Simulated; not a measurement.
A run for the program: U-CCSD(T)/def2-SVP on Na2, a point of a bond scan (R = 12.222 Å).

Input:
```yaml
crystal:
  periodic: [false, false, false]
  atoms:
    - {symbol: Na, position_ang: [-0.00000000, -0.00000000, -1.52777963]}
    - {symbol: Na, position_ang: [0.00000000, 0.00000000, 10.69445741]}
basis:
  gaussian:
    orbitals: def2-SVP
correlation: {method: ccsd_t, electrons: outside_noble_gas}
scf: {omitted_lower_state_checks: [cluster_reference]}
magnetization: {spin_polarized: true, initial_magnetization: 0}
```

Task: What total energy does the run end on?

Result: -323.5853 hartree (reference determinant -323.5853, T1 diagnostic 0.000). Its determinant has ⟨S²⟩ = 1.00, a mixture of spin states.
